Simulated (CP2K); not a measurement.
# CF3 (SMILES F[C](F)F) at U-r2SCAN/def2-SVPD

Aim: the vertical ionisation energy of CF3 at U-r2SCAN/def2-SVPD, from 2 runs. 

The results are computed with CP2K 2026.2.

**1. The system as given**

The species is CF3 (4 atoms), meant as a doublet with charge 0. As SMILES, `F[C](F)F`. The shape is that of a PBE0-D4/def2-TZVP optimisation.

Bond lengths: F1–C2 1.313 Å, C2–F3 1.313 Å, C2–F4 1.313 Å. Angles: F1–C2–F3 111.4°, F1–C2–F4 111.4°, F3–C2–F4 111.4°.

**2. The energy at U-r2SCAN/def2-SVPD**

gas.inp

```
&global
  project gas
  run_type ENERGY
  print_level MEDIUM
&end global
&force_eval
  method QUICKSTEP
  &dft
    basis_set_file_name ./def2_svpd.basis
    potential_file_name POTENTIAL
    multiplicity 2
    unrestricted_kohn_sham T
    ! Quickstep
    &qs
      method GAPW
      eps_default 1.0E-10
    &end qs
    ! plane-wave cutoff in Ry
    &mgrid
      cutoff 280
      rel_cutoff 50
      ngrids 4
    &end mgrid
    &poisson
      periodic NONE
      poisson_solver MULTIPOLE
    &end poisson
    ! self-consistent field
    &scf
      scf_guess ATOMIC
      eps_scf 1.0E-06
      max_scf 30
      &ot
        minimizer DIIS
        preconditioner FULL_ALL
      &end ot
      &outer_scf
        eps_scf 1.0E-06
        max_scf 10
      &end outer_scf
    &end scf
    &xc
      &xc_functional
        &mgga_x_r2scan
        &end mgga_x_r2scan
        &mgga_c_r2scan
        &end mgga_c_r2scan
      &end xc_functional
    &end xc
    ! extra output
    &print
      &moments
        periodic F
        reference COM
        max_moment 1
      &end moments
      &mo_cubes
        nlumo 1
        nhomo -1
        write_cube F
      &end mo_cubes
      &lowdin ON
      &end lowdin
      &hirshfeld OFF
      &end hirshfeld
    &end print
  &end dft
  &subsys
    &cell
      abc 10.5 10.7 9.2
      periodic NONE
    &end cell
    &coord
      UNIT bohr
      F     -2.3196388     0.0470542     0.5015333
      C     -0.0746442    -0.1124387    -0.5417845
      F      1.2451405    -1.9745748     0.4295347
      F      1.1491425     2.0399594    -0.3890946
    &end coord
    &topology
      &center_coordinates
      &end center_coordinates
    &end topology
    &kind F
      basis_set def2-SVPD
      potential ALL
      lebedev_grid 194
      radial_grid 100
    &end kind
    &kind C
      basis_set def2-SVPD
      potential ALL
      lebedev_grid 194
      radial_grid 100
    &end kind
  &end subsys
&end force_eval
```

On the command line:

```console
OMP_NUM_THREADS=1 cp2k.psmp -i gas.inp > gas.out 2>&1
```

Output:

```text
CP2K| version string:                                       CP2K version 2026.2
[...]
 GLOBAL| Method name                                                        CP2K
[...]
 GLOBAL| Run type                                                         ENERGY
[...]
 DFT| Spin unrestricted (spin-polarized) Kohn-Sham calculation               UKS
 DFT| Multiplicity                                                             2
[...]
 DFT| Charge                                                                   0
[...]
 FUNCTIONAL| MGGA_X_R2SCAN:
[...]
 FUNCTIONAL| MGGA_C_R2SCAN:
[...]
 QS| Method:                                                                GAPW
[...]
 QS| Density cutoff [a.u.]:                                                140.0
[...]
 QS| Relative density cutoff [a.u.]:                                        25.0
[...]
                             - Atoms:                                          4
[...]
                             - Spherical basis functions:                     89
[...]
 Number of electrons:                                                         17
[...]
     1 OT DIIS     0.15E+00    4.7     0.29071906      -310.9994539344 -3.11E+02
[...]
     9 OT DIIS     0.15E+00    4.7     0.00000068      -337.1848862633 -5.59E-09
  *** SCF run converged in     9 steps ***
[...]
  Overlap energy of the core charge distribution:               0.00000010947166
  Self energy of the core charge distribution:               -342.80291567344574
  Core Hamiltonian energy:                                    -21.27842010424810
  Hartree energy:                                              44.85982338046107
  Exchange-correlation energy:                                -12.13355189981485
[...]
                     Mulliken Population Analysis
 #  Atom  Element  Kind  Atomic population (alpha,beta) Net charge  Spin moment
       1     F        1         4.693839     4.673326    -0.367165     0.020512
       2     C        2         2.918637     1.980152     1.101211     0.938484
       3     F        1         4.693684     4.673199    -0.366883     0.020485
       4     F        1         4.693841     4.673323    -0.367164     0.020518
 # Total charge and spin       17.000000    16.000000     0.000000     1.000000
[...]
  Dipole moment [Debye]
    X= -0.4026109E-01 Y= -0.6180740E-01 Z= -0.2910973E+00  Total=      0.3002978
[...]
 WARNING : did not converge in ot_eigensolver
 number of iterations          299  exceeded maximum
 current gradient / target gradient   3.4463439455997765E-004  /    1.0000000000000001E-005
[...]
 WARNING : did not converge in ot_eigensolver
 number of iterations          299  exceeded maximum
 current gradient / target gradient   5.9582252927025928E-005  /    1.0000000000000001E-005
[...]
 HOMO - LUMO gap [eV] :    8.028661
 ENERGY| Total FORCE_EVAL ( QS ) energy [hartree]           -337.184886263264673
[...]
```

It took 3.7 min on 1 thread of Intel Xeon at 2.70GHz, shared host; peak memory 0.8 GiB.

**3. The singlet cation**

gas.inp

```
&global
    project_name gas
    run_type ENERGY
    print_level MEDIUM
&end

&force_eval
    method QS
    &dft
        basis_set_file_name ./def2_svpd.basis
        potential_file_name POTENTIAL
        charge 1
        &qs
            method GAPW
            eps_default 1.0E-10
        &end
        &mgrid
            cutoff 280
            rel_cutoff 50
            ngrids 4
        &end
        &poisson
            periodic NONE
            poisson_solver MULTIPOLE
        &end
        &scf
            scf_guess ATOMIC
            eps_scf 1.0E-06
            max_scf 40
            &ot
                minimizer DIIS
                preconditioner FULL_ALL
            &end
            &outer_scf
                eps_scf 1.0E-06
                max_scf 10
            &end
        &end
        &xc
            &xc_functional
                &mgga_x_r2scan
                &end
                &mgga_c_r2scan
                &end
            &end
        &end
        &print
            &moments
                periodic F
                reference COM
                max_moment 1
            &end
            &mo_cubes
                nlumo 1
                nhomo -1
                write_cube F
            &end
            &lowdin ON
            &end
            &hirshfeld OFF
            &end
        &end
    &end
    &subsys
        &cell
            abc 10.5 10.7 9.2
            periodic NONE
        &end
        &coord
            F      4.306800     5.357600     4.876050
            C      5.494800     5.273200     4.323950
            F      6.193200     4.287800     4.837950
            F      6.142400     6.412200     4.404750
        &end
        &kind F
            basis_set def2-SVPD
            potential ALL
            lebedev_grid 194
            radial_grid 100
        &end
        &kind C
            basis_set def2-SVPD
            potential ALL
            lebedev_grid 194
            radial_grid 100
        &end
    &end
&end
```

On the command line:

```console
OMP_NUM_THREADS=1 cp2k.psmp -i gas.inp -o gas.out
```

Output:

```text
CP2K| version string:                                       CP2K version 2026.2
[...]
 GLOBAL| Method name                                                        CP2K
[...]
 GLOBAL| Run type                                                         ENERGY
[...]
 DFT| Spin restricted Kohn-Sham (RKS) calculation                            RKS
 DFT| Multiplicity                                                             1
[...]
 DFT| Charge                                                                   1
[...]
 FUNCTIONAL| MGGA_X_R2SCAN:
[...]
 FUNCTIONAL| MGGA_C_R2SCAN:
[...]
 QS| Method:                                                                GAPW
[...]
 QS| Density cutoff [a.u.]:                                                140.0
[...]
 QS| Relative density cutoff [a.u.]:                                        25.0
[...]
                             - Atoms:                                          4
[...]
                             - Spherical basis functions:                     89
[...]
 Number of electrons:                                                         32
[...]
     1 OT DIIS     0.15E+00    3.1     0.71817107      -304.4410490469 -3.04E+02
[...]
     6 OT DIIS     0.15E+00    2.2     0.00000050      -336.7758725973 -4.68E-10
  *** SCF run converged in     6 steps ***
[...]
  Overlap energy of the core charge distribution:               0.00000010947164
  Self energy of the core charge distribution:               -342.80291567344574
  Core Hamiltonian energy:                                    -22.22804687900328
  Hartree energy:                                              45.79020055891749
  Exchange-correlation energy:                                -11.72651489124390
[...]
                     Mulliken Population Analysis
 #  Atom  Element  Kind  Atomic population                           Net charge
       1     F        1          9.190533                             -0.190533
       2     C        2          4.428776                              1.571224
       3     F        1          9.190444                             -0.190444
       4     F        1          9.190247                             -0.190247
 # Total charge                             32.000000                  1.000000
[...]
  Dipole moment [Debye]
    X= -0.1910659E+00 Y= -0.2867723E+00 Z= -0.1382315E+01  Total=      1.4246187
[...]
 HOMO - LUMO gap [eV] :    4.677102
 ENERGY| Total FORCE_EVAL ( QS ) energy [hartree]           -336.775872597331954
[...]
```

It took 1.9 min on 1 thread of Intel Xeon at 2.70GHz, shared host; peak memory 0.64 GiB.

**4. Results**

At U-r2SCAN/def2-SVPD:

| quantity | value |
| --- | --- |
| doublet CF3: total energy | -337.18489 Eh |
| doublet CF3: dipole moment | 0.30 D |
| doublet CF3: HOMO energy (highest over α and β) | -6.79 eV |
| doublet CF3: LUMO energy (lowest over α and β) | -2.91 eV |
| doublet CF3: ⟨S²⟩ | 0.752 |
| singlet cation: total energy | -336.77587 Eh |
| singlet cation: HOMO energy | -19.79 eV |
| singlet cation: LUMO energy | -15.12 eV |
| singlet cation: HOMO–LUMO gap | 4.68 eV |
| vertical ionisation energy (to the singlet cation) | 11.130 eV |

**Reading.** The vertical ionisation energy comes to 11.13 eV (257 kcal/mol). 
